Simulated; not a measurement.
## Rb3Sb (P6₃/mmc, No. 194; structure not from a measured cell): band gap by level of theory

No measured value is used here.

```
level (code)           value (eV)
--------------------  -----------
LDA                 0.00
PBEsol              0.10
G0W0@PBEsol  0.46 ± 0.04
```

Computed values are for a static lattice. Spin–orbit coupling is included only where a level's name says +SOC; with heavier elements it mostly lowers gaps and can invert bands. A gap of zero means that the bands touch or overlap; how far they overlap is not shown.  A ± on a computed value is a rough bar: the spread of its extrapolation, a floor set from checks against published values, or a statistical error. G0W0@PBEsol: a quasiparticle level at a band edge is in doubt. Values are at the PBEsol cell; G0W0@PBEsol at a fixed cell, not relaxed at this level and not confirmed as the measured one. The program's density-functional and Hartree–Fock values are scalar-relativistic unless marked +SOC, with PAW data made under PBE.

The program is an electronic-structure code.
